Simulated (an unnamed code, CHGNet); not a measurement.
Voigt–Reuss–Hill shear modulus (GPa) of 27 elemental solids other than molecular ones, computed with the machine-learned potential CHGNet 0.3.0 (trained on PBE and PBE+U data) and with PBE (PAW; the unnamed code). The set holds measured phases with no doubt noted on the run or the magnetic state but for the caveats below. 5 more of the class have both values but aren't in it, for one of these reasons: built or high-temperature cells, doubts on the run or the magnetic state, unlike cells, values of zero, layered or molecular crystals. Solids without a value at one level (not run, failed, or a magnetic order lost), or held back for tests, aren't counted.

All rows, in order of the shift (worked out from unrounded values):

| solid | CHGNet 0.3.0 | PBE | shift (%) |
|---|---|---|---|
| bcc K | 2.76 | 1.18 | -57 |
| bcc Rb | 1.79 | 0.88 | -51 |
| bcc Li | 5.93 | 5.05 | -14.9 |
| fcc Sr | 6.01 | 5.71 | -5.0 |
| fcc Ni | 75.0 | 98.6 | +32 |
| fcc Pd | 30.6 | 41.6 | +36 |
| hcp Tl | 3.40 | 4.74 | +40 |
| diamond-structure Si | 38.7 | 62.3 | +61 |
| fcc Cu | 31.1 | 52.4 | +69 |
| fcc Pt | 30.8 | 53.6 | +74 |
| fcc Ag | 14.6 | 27.9 | +91 |
| fcc Ca | 4.43 | 8.54 | +93 |
| bcc Ba | 2.91 | 5.76 | +98 |
| diamond | 262 | 518 | +98 |
| hcp Mg | 9.60 | 20.1 | +110 |
| hcp Lu | 13.7 | 31.9 | +133 |
| fcc Rh | 57.7 | 154 | +166 |
| hcp Zn | 14.9 | 41.8 | +180 |
| fcc Ir | 76.8 | 221 | +188 |
| fcc Au | 7.39 | 21.5 | +191 |
| hcp Y | 7.99 | 26.5 | +231 |
| hcp Zr | 9.48 | 34.4 | +263 |
| fcc Al | 6.65 | 24.3 | +266 |
| fcc Pb | 2.47 | 10.9 | +340 |
| hcp Os | 51.2 | 263 | +413 |
| hcp Hf | 9.10 | 56.2 | +517 |
| α-phase Ga | 4.53 | 30.1 | +564 |

The shift from CHGNet 0.3.0 to PBE has a median of +98 %, and eight in ten lie between -9.0 % and +369 %; PBE is the larger in 23 of 27. Each level is at its own cell, so the shift holds the change of volume too.

The unnamed code's runs of these crystals have no spin polarisation, but for fcc Ni.

Density-functional runs with spin start from parallel moments for fcc Ni.

Spin–orbit coupling is left out, also for the solids with elements from indium on (fcc Pt, hcp Os, bcc Ba, hcp Tl, fcc Ir, hcp Hf, fcc Pb, hcp Lu, fcc Au); its size isn't shown.

Each level is taken at its own relaxed cell. The unnamed code's density-functional and Hartree–Fock values are scalar-relativistic unless marked +SOC, with PAW data made under PBE.
